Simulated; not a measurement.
This script for a test of scalar relativity of ClH3Si, SMILES [SiH3]Cl with the DFT code, driven from Python holds a mistake.

`x2c.py`
```python
# -*- coding: utf-8 -*-
import dft
from ase import Atoms
import numpy as np

atoms = Atoms(['Si', 'Cl', 'H', 'H', 'H'], positions=[
    (-0.0867, -0.0162, -0.0127),
    (1.8105, -0.508, 0.296),
    (-0.977, -0.4808, 1.0971),
    (-0.4995, -0.572, -1.3084),
    (-0.1975, 1.5034, -0.1135),
])
mol = dft.Crystal.molecule_from_ase(atoms)

job = mol.functional('pbe0', dispersion='d3bj').forces()
sets = {'none': 'cc-pVTZ', 'scalar': 'cc-pVTZ-DK'}
found = {kind: job.basis(gaussian=basis).pseudopotentials(relativity=kind).run(threads=1).report for kind, basis in sets.items()}
for kind, each in found.items():
    dipole = 4.803205 * np.linalg.norm(each['charge_distribution']['dipole_moment_e_ang'])
    print(f'{kind:7s} E = {each["free_energy_ev"]:.4f} eV  dipole {dipole:.3f} D  largest force component {np.abs(each["forces_ev_ang"]).max():.4f} eV/A')
print(f'relativity lowers the total energy by {found["none"]["free_energy_ev"] - found["scalar"]["free_energy_ev"]:.3f} eV')
```

```console
$ python x2c.py
Traceback (most recent call last):
  File "x2c.py", line 15, in <module>
    job = mol.functional('pbe0', dispersion='d3bj').forces()
          ^^^^^^^^^^^^^^
AttributeError: 'Crystal' object has no attribute 'functional'
```

Find the fault and give the corrected script.

The fault: settings are called on the crystal, without .calculation(). Mended:

```diff
--- before
+++ after
@@ -14,3 +14,3 @@
 
-job = mol.functional('pbe0', dispersion='d3bj').forces()
+job = mol.calculation().functional('pbe0', dispersion='d3bj').forces()
 sets = {'none': 'cc-pVTZ', 'scalar': 'cc-pVTZ-DK'}
```

The mended script runs so:

```console
$ python x2c.py
none    E = -20443.5458 eV  dipole 0.846 D  largest force component 1.6600 eV/A
scalar  E = -20498.6750 eV  dipole 0.840 D  largest force component 1.6588 eV/A
relativity lowers the total energy by 55.129 eV
```

Caveats:
- Total energies depend on the basis set; only differences at equal settings carry meaning.
- The geometry is a force-field or estimated start, not a minimum of this method. The basis set changes with the Hamiltonian (a set recontracted for scalar relativity), and most of the change in the total lies in the cores.
- Hardware and time: 2.7 s on 1 thread of Intel(R) Xeon(R) 6975P-C (Granite Rapids) (shared host), peak memory 0.25 GiB.
